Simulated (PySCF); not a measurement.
# What builds the first ionisation energy along the noble gases

Calculated with PySCF 2.14 from differences of total energies of unrestricted determinants, without spin-orbit coupling. Each column adds one step, in eV (sums use unrounded values): valence MP2, valence CCSD, valence triples, then the next inner shell at CCSD(T) (Ne 1s, Ar 2s 2p, Kr 3s 3p 3d, Xe 4s 4p 4d, Rn 5s 5p 5d). References (NIST) marked * lie between the lowest fine-structure levels; the others compare directly ((s) semi-empirical, (t) theoretical).

```json
{"element": "Ne [Ne] → [He] 2s2 2p5 (def2-TZVPPD, non-relativistic)", "UHF": "19.677", "+ MP2": "1.906", "+ CCSD": "-0.266", "+ (T)": "0.057", "+ inner shell": "0.007", "sum": "21.382", "reference": "21.597"}
{"element": "Ar [Ar] → [Ne] 3s2 3p5 (def2-TZVPPD, non-relativistic)", "UHF": "14.570", "+ MP2": "1.140", "+ CCSD": "-0.186", "+ (T)": "0.048", "+ inner shell": "0.006", "sum": "15.579", "reference": "15.819"}
{"element": "Kr [Kr] → [Ar] 3d10 4s2 4p5 (def2-TZVPPD, non-relativistic)", "UHF": "13.087", "+ MP2": "0.940", "+ CCSD": "-0.123", "+ (T)": "0.041", "+ inner shell": "0.016", "sum": "13.960", "reference": "14.222"}
{"element": "Xe [Xe] → [Kr] 4d10 5s2 5p5 (def2-TZVPPD with the def2 core potential (28 electrons), ECP)", "UHF": "11.463", "+ MP2": "0.790", "+ CCSD": "-0.097", "+ (T)": "0.037", "+ inner shell": "0.058", "sum": "12.250", "reference": "12.565"}
{"element": "Rn [Rn] → [Xe] 4f14 5d10 6s2 6p5 (def2-TZVPPD with the def2 core potential (60 electrons), ECP)", "UHF": "10.760", "+ MP2": "0.741", "+ CCSD": "-0.066", "+ (T)": "0.037", "+ inner shell": "0.069", "sum": "11.541", "reference": "10.748 *"}
```

What remains against the references is mostly basis incompleteness and, for starred values, spin-orbit coupling.

These are valence bases, so the inner-shell step is incomplete.
